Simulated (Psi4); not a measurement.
**CH (SMILES [CH]): UCCSD(T)/6-311+G(d,p) (sweep point 7)**

Aim: the vertical ionisation energy of CH at UCCSD(T)/6-311+G** (sweep point 7), from 2 runs. The job is set up through a Python script.

The calculation is run with Psi4 1.11.

### Step 1. The structure to begin with

CH has 2 atoms, charge 0, and is taken as a doublet. SMILES: `[CH]`. Geometry: relaxed at GFN2-xTB.

Bond lengths: C1–H2 1.114 Å.

### Step 2. The energy at UCCSD(T)/6-311+G(d,p) (sweep point 7)

calc.py

```python
import psi4

psi4.set_memory('1600 MB')
psi4.set_num_threads(1)
psi4.core.set_output_file('run.log', False)

geom = psi4.geometry("""
0 2
C      0.000000     0.000000     0.000000
H      0.000000     0.000000     1.114340
symmetry c1
""")

psi4.set_options({
    'reference': 'uhf',
    'puream': True,
    'scf_type': 'pk',
    'num_frozen_docc': 1,
    'maxiter': 150,
})

result = psi4.energy("ccsd(t)/6-311+G**", molecule=geom)
print('E =', round(result, 9))
```

Launch:

```
$ python calc.py
```

run.log:

```text
[...]
  Running in c1 symmetry.
[...]
  Nuclear repulsion =    2.849276938833749
[...]
  Multiplicity = 2
[...]
  Nalpha       = 4
  Nbeta        = 3
[...]
    Number of basis functions: 28
[...]
   @UHF iter   1:   -38.26609262961288   -7.97875e-01   4.17882e-03 ADIIS/DIIS
[...]
   @UHF iter  12:   -38.27828725451028   -1.63425e-13   2.66484e-09 DIIS
[...]
   @S^2 Observed:                7.571674314E-01
[...]
    Orbital Energies [Eh]
    ---------------------
    Alpha Occupied:
       1A    -11.325381     2A     -0.881891     3A     -0.473646
       4A     -0.423775
    Alpha Virtual:
       5A      0.020518     6A      0.082035     7A      0.123056
       8A      0.129885     9A      0.157218    10A      0.256423
      11A      0.557149    12A      0.682502    13A      0.737715
      14A      0.771610    15A      0.829469    16A      1.307338
      17A      1.333038    18A      1.535758    19A      1.536693
      20A      1.810607    21A      2.108091    22A      2.110192
      23A      2.705897    24A      2.783328    25A      3.034557
[...]
  @UHF Final Energy:   -38.27828725451028
   => Energetics <=
    Nuclear Repulsion Energy =              2.8492769388337487
    One-Electron Energy =                 -56.6274907431285470
    Two-Electron Energy =                  15.4999265497845151
    Total Energy =                        -38.2782872545102890
  UHF NO Occupations:
  HONO-2 :    2  A 1.9995628
  HONO-1 :    3  A 1.9968489
[...]
 Multipole Moments:
 ------------------------------------------------------------------------------------
     Multipole            Electronic (a.u.)      Nuclear  (a.u.)        Total (a.u.)
 ------------------------------------------------------------------------------------
 L = 1.  Multiply by 2.5417464519 to convert [e a0] to [Debye]
 Dipole X            :          0.0000000            0.0000000            0.0000000
 Dipole Y            :          0.0000000            0.0000000            0.0000000
 Dipole Z            :         -0.2900627            0.9637212            0.6736585
 Magnitude           :                                                    0.6736585
[...]
      * MP2 total energy                      =  -38.364014051539051
[...]
      * CCSD total energy                     =  -38.388950771605202
[...]
      * CCSD(T) total energy                     =  -38.391194606828215
```

Standard output:

```text
E = -38.391194607
```

Run time: 5.7 s. Hardware: 1 thread of Intel Xeon Platinum 8488C (Sapphire Rapids), shared host; peak memory 0.19 GiB.

### Step 3. The singlet cation

run.py

```python
import psi4

psi4.set_memory(1600000000)
psi4.set_num_threads(1)
psi4.core.set_output_file('output.dat', False)

molecule = psi4.geometry("""
1 1
C      0.000000     0.000000     0.000000
H      0.000000     0.000000     1.114340
symmetry c1
""")

psi4.set_options({
    'basis': '6-311+G**',
    'puream': True,
    'scf_type': 'pk',
    'num_frozen_docc': 1,
})

E, wfn = psi4.energy('ccsd(t)', return_wfn=True)
print(f'ccsd(t) energy: {E:.10f} Eh')
```

Launch:

```
$ python run.py
```

output.dat:

```text
[...]
  Running in c1 symmetry.
[...]
  Nuclear repulsion =    2.849276938833749
[...]
  Multiplicity = 1
[...]
  Nalpha       = 3
  Nbeta        = 3
[...]
    Number of basis functions: 28
[...]
   @RHF iter   1:   -37.84506789791531   -3.76850e-01   9.54804e-03 ADIIS/DIIS
[...]
   @RHF iter   8:   -37.90476805686340   -3.41771e-12   7.81003e-09 DIIS
[...]
    Orbital Energies [Eh]
    ---------------------
    Doubly Occupied:
       1A    -11.836770     2A     -1.254385     3A     -0.876121
    Virtual:
       4A     -0.331850     5A     -0.331850     6A     -0.129778
       7A     -0.062277     8A     -0.057349     9A     -0.057349
      10A     -0.007111    11A      0.269114    12A      0.401885
      13A      0.401885    14A      0.426256    15A      0.493732
      16A      0.939701    17A      0.939701    18A      1.155461
      19A      1.155461    20A      1.427706    21A      1.726714
      22A      1.726714    23A      2.315128    24A      2.401785
      25A      2.617350    26A      2.617350    27A      3.105304
[...]
  @RHF Final Energy:   -37.90476805686340
   => Energetics <=
    Nuclear Repulsion Energy =              2.8492769388337487
    One-Electron Energy =                 -53.5735387945531016
    Two-Electron Energy =                  12.8194937988559658
    Total Energy =                        -37.9047680568633893
[...]
 Multipole Moments:
 ------------------------------------------------------------------------------------
     Multipole            Electronic (a.u.)      Nuclear  (a.u.)        Total (a.u.)
 ------------------------------------------------------------------------------------
 L = 1.  Multiply by 2.5417464519 to convert [e a0] to [Debye]
 Dipole X            :          0.0000000            0.0000000            0.0000000
 Dipole Y            :          0.0000000            0.0000000            0.0000000
 Dipole Z            :         -0.2009808            0.9637212            0.7627404
 Magnitude           :                                                    0.7627404
[...]
      * MP2 total energy                      =  -37.978047225147094
[...]
      * CCSD total energy                     =  -38.008437153061131
[...]
      * CCSD(T) total energy                  =  -38.010093343771679
```

Standard output:

```text
ccsd(t) energy: -38.0100933438 Eh
```

It took 4.5 s on 1 thread of Intel Xeon Platinum 8488C (Sapphire Rapids), shared host; peak memory 0.19 GiB.

### Step 4. Summary of results

At UCCSD(T)/6-311+G** (sweep point 7), 1 core orbital frozen:

```
                                                              quantity         value
                                              doublet CH: total energy  -38.39119 Eh
doublet CH: HOMO energy (Hartree–Fock orbitals) (highest over α and β)     -11.53 eV
 doublet CH: LUMO energy (Hartree–Fock orbitals) (lowest over α and β)       0.56 eV
                doublet CH: correlation energy (1 core orbital frozen)    -112.9 mEh
                                            doublet CH: (T) correction     -2.24 mEh
                         doublet CH: ⟨S²⟩ of the reference determinant         0.757
                                             doublet CH: T1 diagnostic         0.015
                                          singlet cation: total energy  -38.01009 Eh
                   singlet cation: HOMO energy (Hartree–Fock orbitals)     -23.84 eV
                   singlet cation: LUMO energy (Hartree–Fock orbitals)      -9.03 eV
                 singlet cation: HOMO–LUMO gap (Hartree–Fock orbitals)      14.81 eV
            singlet cation: correlation energy (1 core orbital frozen)    -105.3 mEh
                                        singlet cation: (T) correction     -1.66 mEh
                                         singlet cation: T1 diagnostic         0.011
                    vertical ionisation energy (to the singlet cation)     10.370 eV
```

Removing an electron at fixed nuclei costs 10.37 eV (239 kcal/mol). Only the singlet of the ionised species was computed; a triplet could lie lower. The triples (doublet CH) make up 2.0 % of the correlation energy. The triples (singlet cation) make up 1.6 % of the correlation energy.
